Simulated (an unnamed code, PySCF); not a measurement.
The pair A = HCl (SMILES Cl) (first 2 atoms), B = H2S (SMILES S); geometry from B3LYP-D3(BJ)/def2-TZVP.
(charge 0, multiplicity 1):
```xyz
5

Cl     0.554     0.186    -0.627
H      0.473     0.349     0.661
S      0.280     0.429     3.039
H     -0.851    -0.295     3.016
H      1.050    -0.662     3.182
```

Cores are frozen in the correlated methods. Rows in 6-31G* carry no dispersion term and start afresh at each structure (6-31G* with six Cartesian d functions).

Programs: unnamed code (Gaussian orbitals); PySCF for 6-31G* rows.

Total energies (hartree), monomers frozen at their geometry in the pair:

```csv
structure,HF/aug-cc-pV(D+d)Z,B3LYP/6-31G*,MP2/aug-cc-pV(D+d)Z
AB,-858.7982679,-860.1867275,-859.1226833
A in the pair's basis,-460.0943866,-460.7959039,-460.2575823
B in the pair's basis,-398.7026299,-399.3858606,-398.8601056
A,-460.0942872,-460.7956354,-460.2570706
B,-398.7022124,-399.3853944,-398.8588661
```

### Question
Work out the interaction energy without and with the counterpoise correction, and the superposition error, for each level.

### Answer

E(AB) − E(A) − E(B), times 627.509 kcal/mol, with the monomers in their own basis and then in the pair's basis:
- HF/aug-cc-pV(D+d)Z: -1.11 uncorrected, -0.79 corrected; the monomers gain 0.32 kcal/mol from borrowed functions
- B3LYP/6-31G*: -3.58 uncorrected, -3.11 corrected; the monomers gain 0.46 kcal/mol from borrowed functions
- MP2/aug-cc-pV(D+d)Z: -4.23 uncorrected, -3.13 corrected; the monomers gain 1.10 kcal/mol from borrowed functions

The unnamed code is a quantum-chemistry and plane-wave program.
